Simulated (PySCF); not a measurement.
Isomers of [C4H7S]- (charge -1), mass 87.027 u with the commonest isotopes. Method: PBE0-D3(BJ)/def2-SVP geometry optimisation, gas phase in PySCF. One conformer each, none proved a minimum here; rigid rotors. The geometries of the anions come from a basis without diffuse functions.

Question: Order these by out-of-plane moment Σ m c² = (Ia + Ib − Ic)/2, largest first.
A. `[CH2:1]=[C:2]([CH3:3])[CH2:4][S-:5]` (charge -1) with C1–C2–C4–S5 -120°
B. `[CH3:1][CH2:2]/[CH:3]=[CH:4]\[S-:5]` (charge -1) with C1–C2–C3–C4 -78°
C. `C[C@@H]1C[C@@H]1[S-]`

Answer: C (15.58 u·Å²), A (15.19 u·Å²), B (12.98 u·Å²).

Question: Order these by rotational constant C, largest first.
A. `C[C@@H]1C[C@@H]1[S-]`
B. `[CH3:1][CH2:2]/[CH:3]=[CH:4]\[S-:5]` (charge -1) with C1–C2–C3–C4 -78°
C. `[CH2:1]=[C:2]([CH3:3])[CH2:4][S-:5]` (charge -1) with C1–C2–C4–S5 -120°

Answer: A (2395 MHz), C (2065 MHz), B (2021 MHz).

Question: Order these by rotational constant A, largest first.
A. `C[C@@H]1C[C@@H]1[S-]`
B. `[CH2:1]=[C:2]([CH3:3])[CH2:4][S-:5]` (charge -1) with C1–C2–C4–S5 -120°
C. `[CH3:1][CH2:2]/[CH:3]=[CH:4]\[S-:5]` (charge -1) with C1–C2–C3–C4 -78°

Answer: B (7244 MHz), C (7026 MHz), A (6542 MHz).

```tsv
SMILES	point group	Ia (u·Å²)	Ib (u·Å²)	Ic (u·Å²)	κ	μa (D)	μb (D)	μc (D)
CC/C=C\[S-]	C1	71.93	204.13	250.10	-0.82	3.41	0.69	0.22
C[C@@H]1C[C@@H]1[S-]	C1	77.25	164.93	211.02	-0.68	4.35	0.92	0.46
C=C(C)C[S-]	C1	69.76	205.38	244.75	-0.85	4.65	0.30	1.07
```

Time and hardware: 3 timed runs behind this (PBE0-D3(BJ)/def2-SVP geometry optimisation; inputs of 12 atoms) took 20 to 80 s of wall time each, on one thread (processor not recorded).
